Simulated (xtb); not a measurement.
xtb input (GFN2-xTB):

```bash
xtb mol.xyz --gfn 2 --ohess tight --chrg -1 --uhf 0
```
mol.xyz:
```
9

C      1.01488089    -1.09038907    -0.00171378
C      1.31058360     0.28016807    -0.02963379
N      0.41561692     1.34715368    -0.04459002
C     -0.84737143     0.97272150     0.03825510
C     -1.27222965    -0.40303282     0.05902157
N     -0.34312416    -1.37280334     0.03114688
H      2.34398420     0.63280214    -0.08175220
H     -1.62686134     1.76696701     0.01261140
H     -2.26592254    -0.62242304     0.10474188
```

End of the output:

```
   ------------------------------------------------------------------------
    298.15    0.578213E-02    0.642388E-01    0.339152E-01    0.303235E-01
   ------------------------------------------------------------------------

         :::::::::::::::::::::::::::::::::::::::::::::::::::::
         ::                  THERMODYNAMIC                  ::
         :::::::::::::::::::::::::::::::::::::::::::::::::::::
         :: total free energy         -15.999113642909 Eh   ::
         ::.................................................::
         :: total energy              -16.029437160586 Eh   ::
         :: zero point energy           0.058456632807 Eh   ::
         :: G(RRHO) w/o ZPVE           -0.028133115129 Eh   ::
         :: G(RRHO) contrib.            0.030323517678 Eh   ::
         :::::::::::::::::::::::::::::::::::::::::::::::::::::

optimized geometry written to: xtbopt.xyz

           -------------------------------------------------
          | TOTAL ENERGY              -16.029437160586 Eh   |
          | TOTAL ENTHALPY            -15.965198397475 Eh   |
          | TOTAL FREE ENERGY         -15.999113642909 Eh   |
          | GRADIENT NORM               0.000445293005 Eh/α |
          | HOMO-LUMO GAP               1.234937790007 eV   |
           -------------------------------------------------

------------------------------------------------------------------------
------------------------------------------------------------------------
 total:
 SCF:
 ANC optimizer:
 analytical hessian:
```
